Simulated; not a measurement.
Compare A (`CCNCO`) with its isomer B (`CCC(N)O`).

Program: an electronic-structure code. Geometries: PBE0-D4/def2-TZVP. ΔE: electronic, gas phase. CCSD(T)/CBS adds triple-zeta CCSD(T) − MP2 to the extrapolated MP2 energy (def2 sets, frozen cores). DFT in def2-TZVPP. B3LYP here is the variant with VWN-RPA as its local correlation; programs differ in this. One conformer a species, not always the lowest.

Which is lower in electronic energy at CCSD(T)/CBS, and by how much? (Estimate.)

The calculation gave: B, by 10.9 kcal/mol.

Give E(B) − E(A) in kcal/mol with BLYP-D4, B3LYP-D4, MP2/def2-TZVPP, r2SCAN-D4, CCSD(T)/def2-SVP, B2PLYP, LDA (SPW92). (An estimate is asked.)

The program gave: BLYP-D4 -9.2, B3LYP-D4 -9.5, MP2/def2-TZVPP -11.1, r2SCAN-D4 -10.5, CCSD(T)/def2-SVP -10.1, B2PLYP -10.0, LDA (SPW92) -10.4. None reverses the order clearly.

Does the order hold for the free energy at 298.15 K (harmonic terms from PBE0-D4)? (Best estimate.)

The calculation gave: Yes: G(B) − G(A) = -10.9 kcal/mol, for one conformer each.

Largest T1 diagnostic: 0.010.

From BLYP to BHLYP (50 % exact exchange), in def2-TZVPP and without D4, E(B) − E(A) moves by −0.9 kcal/mol. At CCSD(T), def2-SVP lies +0.8 kcal/mol from the extrapolated value and def2-TZVPP +0.4 kcal/mol.

Wall times of runs on species here (14 atoms): BLYP-D4/def2-TZVPP single point (2 runs), 2.2 to 2.6 s each; CCSD(T)/def2-TZVPP single point (2 runs), 4.4 to 5 min each. They ran on 4 threads of Arm Neoverse V1 or Arm Neoverse V2. The hosts were shared, so the times are rough. The program was a development build.
